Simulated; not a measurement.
Born–Oppenheimer molecular dynamics of C2H5F (8 atoms, charge 0, multiplicity 1). It goes on from the last frame of an earlier run, with new velocities.

Theory: RKS BLYP-D4/6-31G*.

* ensemble: NVT, Nosé–Hoover chain
* time step: 1 fs
* steps asked: 150
* set temperature: 300 K
* thermostat: time constant 100 fs, chain length 1
* seed: 586255

Frames 2 fs apart, positions in Å, forces in eV/Å.

Velocities at 110.0 fs (Å/ps):

```
C 0.34 1.40 -1.70
C -4.54 -2.21 1.92
F 3.68 1.48 0.03
H 1.68 24.54 -3.19
H -4.14 -18.45 -4.84
H -6.92 -27.69 6.51
H -2.10 14.20 -2.35
H -7.84 -10.81 0.66
```

```xyz
8
Properties=species:S:1:pos:R:3:forces:R:3 time_fs=110.0 energy_less_start_eV=0.138 T=198
C -0.428 0.556 -0.237 0.12 2.43 -2.13
C 0.399 -0.568 0.223 -0.83 -1.25 1.53
F 1.678 -0.192 0.547 0.92 0.19 0.31
H -1.390 0.120 -0.531 -0.40 0.27 -0.04
H 0.049 1.028 -1.220 -0.86 -0.73 1.68
H -0.577 1.405 0.489 0.11 -0.75 -0.33
H 0.410 -1.336 -0.536 0.35 -0.60 -0.79
H -0.115 -1.078 1.100 0.59 0.44 -0.22
8
Properties=species:S:1:pos:R:3:forces:R:3 time_fs=112.0 energy_less_start_eV=0.012 T=355
C -0.427 0.562 -0.244 0.04 0.98 -1.63
C 0.388 -0.575 0.229 -0.42 -1.09 1.00
F 1.686 -0.189 0.548 0.32 0.04 0.25
H -1.397 0.172 -0.539 -0.67 -0.14 -0.10
H 0.026 0.980 -1.199 -0.31 -0.01 0.94
H -0.588 1.340 0.498 0.12 0.42 0.26
H 0.413 -1.321 -0.556 0.34 -0.60 -0.57
H -0.119 -1.091 1.097 0.57 0.41 -0.14
8
Properties=species:S:1:pos:R:3:forces:R:3 time_fs=114.0 energy_less_start_eV=0.046 T=316
C -0.426 0.571 -0.256 -1.37 -1.07 0.56
C 0.377 -0.585 0.238 0.36 -1.02 -0.77
F 1.695 -0.185 0.548 -0.24 -0.07 0.19
H -1.427 0.220 -0.550 -0.22 -0.24 0.05
H -0.007 0.932 -1.146 0.95 1.23 -1.36
H -0.595 1.290 0.516 0.14 1.15 0.58
H 0.428 -1.327 -0.597 0.19 0.00 0.37
H -0.102 -1.089 1.090 0.20 0.02 0.38
8
Properties=species:S:1:pos:R:3:forces:R:3 time_fs=116.0 energy_less_start_eV=0.111 T=241
C -0.430 0.578 -0.266 -2.18 -1.31 1.98
C 0.366 -0.598 0.245 1.12 -0.52 -2.08
F 1.703 -0.182 0.550 -0.71 -0.15 0.12
H -1.465 0.259 -0.559 0.41 -0.18 0.18
H -0.006 0.929 -1.141 1.24 1.48 -1.80
H -0.596 1.281 0.554 0.33 0.72 -0.16
H 0.450 -1.333 -0.624 -0.02 0.29 0.97
H -0.078 -1.086 1.096 -0.19 -0.33 0.78
8
Properties=species:S:1:pos:R:3:forces:R:3 time_fs=118.0 energy_less_start_eV=0.029 T=341
C -0.440 0.580 -0.270 -0.91 0.10 0.56
C 0.359 -0.613 0.246 1.29 0.06 -1.56
F 1.710 -0.180 0.551 -1.03 -0.21 0.02
H -1.488 0.292 -0.561 0.62 -0.16 0.14
H 0.038 0.979 -1.196 -0.09 0.27 0.73
H -0.585 1.299 0.586 0.42 0.05 -0.93
H 0.473 -1.330 -0.617 -0.15 0.03 0.80
H -0.059 -1.095 1.130 -0.14 -0.14 0.24
8
Properties=species:S:1:pos:R:3:forces:R:3 time_fs=120.0 energy_less_start_eV=0.114 T=243
C -0.453 0.583 -0.272 0.64 0.85 -0.20
C 0.356 -0.627 0.242 1.05 0.90 0.15
F 1.715 -0.177 0.553 -1.22 -0.24 -0.10
H -1.490 0.318 -0.559 0.22 -0.22 -0.04
H 0.080 1.040 -1.228 -0.92 -0.62 1.92
H -0.558 1.320 0.584 0.31 -0.24 -1.00
H 0.489 -1.327 -0.580 -0.14 -0.69 -0.08
H -0.045 -1.108 1.173 0.06 0.26 -0.64
8
Properties=species:S:1:pos:R:3:forces:R:3 time_fs=122.0 energy_less_start_eV=0.102 T=260
C -0.464 0.588 -0.275 1.72 0.51 -0.29
C 0.356 -0.639 0.238 0.89 1.58 1.09
F 1.718 -0.175 0.554 -1.31 -0.27 -0.20
H -1.484 0.336 -0.558 -0.36 -0.29 -0.21
H 0.089 1.080 -1.191 -0.93 -0.86 1.51
H -0.519 1.333 0.545 0.05 -0.03 -0.29
H 0.501 -1.350 -0.546 -0.11 -1.02 -0.68
H -0.030 -1.113 1.193 0.05 0.39 -0.93
8
Properties=species:S:1:pos:R:3:forces:R:3 time_fs=124.0 energy_less_start_eV=0.029 T=346
C -0.470 0.594 -0.279 1.26 -0.94 0.49
C 0.360 -0.646 0.237 1.06 1.34 0.16
F 1.718 -0.174 0.555 -1.30 -0.29 -0.28
H -1.490 0.343 -0.564 -0.34 -0.19 -0.15
H 0.064 1.088 -1.098 0.02 -0.28 -0.43
H -0.479 1.346 0.496 -0.26 0.38 0.75
H 0.508 -1.409 -0.534 -0.24 -0.21 -0.15
H -0.013 -1.103 1.179 -0.20 0.18 -0.38
8
Properties=species:S:1:pos:R:3:forces:R:3 time_fs=126.0 energy_less_start_eV=0.204 T=139
C -0.472 0.598 -0.281 -0.21 -2.21 2.15
C 0.366 -0.649 0.237 1.20 0.95 -1.19
F 1.715 -0.173 0.556 -1.21 -0.30 -0.34
H -1.507 0.344 -0.576 0.21 0.03 0.07
H 0.042 1.088 -1.024 1.33 0.75 -2.71
H -0.448 1.372 0.474 -0.49 0.17 1.02
H 0.506 -1.476 -0.528 -0.32 0.79 0.45
H -0.004 -1.087 1.152 -0.52 -0.18 0.54
8
Properties=species:S:1:pos:R:3:forces:R:3 time_fs=128.0 energy_less_start_eV=0.141 T=211
C -0.474 0.595 -0.276 0.58 -0.75 1.27
C 0.377 -0.649 0.233 0.74 0.68 -1.09
F 1.710 -0.173 0.555 -1.04 -0.31 -0.37
H -1.517 0.345 -0.586 0.52 0.11 0.21
H 0.064 1.110 -1.043 0.43 -0.05 -1.46
H -0.435 1.403 0.488 -0.56 -0.61 0.36
H 0.492 -1.514 -0.507 -0.20 1.10 0.41
H -0.014 -1.077 1.144 -0.47 -0.17 0.67
8
Properties=species:S:1:pos:R:3:forces:R:3 time_fs=130.0 energy_less_start_eV=0.109 T=257
C -0.475 0.590 -0.268 2.04 0.91 -0.36
C 0.390 -0.646 0.226 -0.33 0.70 0.46
F 1.702 -0.173 0.554 -0.74 -0.30 -0.37
H -1.508 0.350 -0.588 0.32 -0.01 0.18
H 0.102 1.131 -1.116 -0.89 -1.08 0.67
H -0.443 1.412 0.516 -0.43 -1.03 -0.29
H 0.471 -1.512 -0.471 0.04 0.60 -0.21
H -0.041 -1.071 1.159 0.00 0.20 -0.08
8
Properties=species:S:1:pos:R:3:forces:R:3 time_fs=132.0 energy_less_start_eV=0.147 T=217
C -0.469 0.587 -0.260 2.48 1.01 -1.17
C 0.401 -0.641 0.220 -1.34 1.16 1.85
F 1.694 -0.174 0.553 -0.30 -0.23 -0.32
H -1.488 0.354 -0.583 -0.11 -0.22 0.06
H 0.109 1.113 -1.168 -1.18 -1.10 1.49
H -0.468 1.383 0.535 -0.19 -0.69 -0.33
H 0.451 -1.489 -0.444 0.25 -0.31 -0.98
H -0.067 -1.059 1.171 0.39 0.39 -0.60
```

Of the whole run (150 fs, mean temperature of the second half 261 K): The conserved energy stayed within 1.2 meV per atom of its start (net change 0.31 meV per atom), so the integration is sound. The mean temperature of the second half is 13 % below the set value. A run of 0.15 ps of so small a system gives no equilibrium averages.

Time of the run: 2 min on 1 thread of Arm Neoverse V1, on a shared host, peak memory 0.081 GiB.
